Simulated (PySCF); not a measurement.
Compound: C4H7NO.
Cartesian coordinates in Å at the PBE0-D3(BJ)/def2-SVP level; atoms count from 1:
```
atom  x, y, z in Å
C1    -0.1305    1.5205   -0.5895
C2    -0.3963    0.3160   -0.0553
C3    -1.7622   -0.2524   -0.0648
N4    -2.1005   -1.3811    0.4022
O5     0.4854   -0.5119    0.5331
C6     1.8254   -0.1099    0.6030
H7     0.8621    1.9704   -0.6024
H8    -0.9490    2.0859   -1.0362
H9    -2.5286    0.3893   -0.5285
H10   -1.2677   -1.8407    0.7921
H11    2.3753   -0.9158    1.1046
H12    2.2502    0.0484   -0.4037
H13    1.9357    0.8219    1.1851
```

Linear response at B3LYP/def2-SVPD (PySCF, frozen core in the response, non-relativistic).

Static isotropic polarisability: 64.62 au (9.58 Å³), principal values 43.8, 66.8, 83.3 au.

What is the polarisability at 1064 nm and at the sodium D line?

65.39 au at 1064 nm (+1.2 %), 67.31 au at 589.3 nm (+4.2 %). The rise at 589.3 nm is 3.48 times that at 1064 nm; a pure ω² law gives 3.26. The lowest singlet lies at 263 nm, shorter than both wavelengths.

What is the isotropic C6 coefficient between two such molecules, C6 = (3/π)∫α(iω)² dω?

1642 au (Eh·bohr⁶) by a ten-point quadrature over imaginary frequencies, which is 981 eV·Å⁶ or 94.6 J·nm⁶/mol.

Which effective excitation energy ω̄ makes London's formula C6 = (3/4)α²ω̄ exact here?

ω̄ = 4·C6/(3α²) = 0.524 Eh = 14.3 eV. A one-pole form α(ω) = α/(1 − ω²/ω̄²) fitted to the 1064 nm value gives 10.7 eV.

What n − 1 at the D line would an ideal gas of it have at 273.15 K and 1 atm (2.6868 × 10¹⁹ cm⁻³), by n − 1 = 2π·N·α′?

16.84 × 10⁻⁴, a formal value whether or not that pressure can be reached.

What does −C6/R⁶ come to at R = 10 Å between centres?

-95 J/mol. This is the leading, orientation-averaged term; C8 and higher terms are left out.

What molar refraction at the D line follows from R = (4π/3)·N_A·α′, with α′ the polarisability volume?

α′ = 9.97 Å³ gives R = 25.16 cm³/mol, for isolated, non-vibrating species.

What three-body coefficient follows from the one-pole estimate C9 = (3/4)·α·C6?

79600 au. This is an estimate from the two numbers above, not a computed integral.

The lowest 6 singlets have (eV, f): 4.71, 0.003; 5.43, 0.218; 6.38, 0.028; 6.90, 0.000; 7.00, 0.189; 7.09, 0.048. What share of the static polarisability do they carry in the sum over states α = Σ f/ω²?

9.67 au, 15.0 % of α; the largest term, 5.48 au, is that of the state at 5.43 eV. Their oscillator strengths add up to 0.49. Higher states carry the rest.

The run took 18 s on one thread of an AMD EPYC 7B13, no GPU, shared host with 128 logical CPUs at a one-minute load of 16, and the process peaked at 0.82 GiB of memory. This is the whole response run at B3LYP/def2-SVPD, SCF included.

One conformer stands for the species.
